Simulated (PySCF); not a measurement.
Gas-phase reaction: 2 (CH3)2SiH2 + C4H8 (1-butene) → 2 Si(CH3)4

Energies from PySCF (xtb for GFN2), thermal terms from the rigid-rotor harmonic-oscillator model, ideal gas at 1 bar. S°(298 K) at PBE0/def2-TZVP differs from the NASA 1993 table for C4H8 (1-butene) (-15 J/mol/K); whether the harmonic model or the table's entry is off was not settled. † marks an energy on the PBE0/def2-TZVP geometry and frequencies; other levels use their own. 6-31G* has spherical d functions here. All species are closed-shell singlets. B3LYP is the form with VWN-RPA correlation. The harmonic model lacks anharmonicity and excited electronic states, which grow with temperature; levels with a mode under 35 cm⁻¹ are left out. Internal rotation in (CH3)2SiH2, C4H8 (1-butene), Si(CH3)4 is treated as a harmonic vibration of one conformer, which makes the entropy rough.

ΔH° and ΔS° at 298 K: B3LYP/6-31G* -210 kJ, -174 J/K; GFN2-xTB -18 kJ, -154 J/K; HF/6-31G* -201 kJ, -178 J/K; HF/def2-TZVP† -198 kJ, -174 J/K.

Q: With the heat capacities included, give log10 K (1 bar) at 500, 1000, 1600, 2000, 2500 K from B3LYP/6-31G*, GFN2-xTB, HF/6-31G*, HF/def2-TZVP†.

A: 
| T (K) | B3LYP/6-31G* | GFN2-xTB | HF/6-31G* | HF/def2-TZVP† |
|---|---|---|---|---|
| 500 | 13.0 | -6.1 | 11.8 | 11.8 |
| 1000 | 2.5 | -6.8 | 1.8 | 1.9 |
| 1600 | -1.3 | -6.9 | -1.8 | -1.7 |
| 2000 | -2.6 | -6.9 | -3.0 | -2.8 |
| 2500 | -3.5 | -6.9 | -3.8 | -3.7 |
